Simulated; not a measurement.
We consider chalcopyrite ZnSnAs2, described by PBE-D4 (plane waves, PAW).

Numerical settings: plane-wave cutoff 500 eV, scalar-relativistic PAW data made under PBE.

Computed at the level's own relaxed cell.

**Question.** Estimate the equilibrium volume per atom, lattice parameter a and lattice parameter c that the calculation returns.

**Answer.** 
* **equilibrium volume per atom**: 25.22 Å³/atom
* **lattice parameter a**: 5.855 Å
* **lattice parameter c**: 11.771 Å

Spin–orbit coupling is not included.

The computed numbers hold no vibrational or temperature effects.
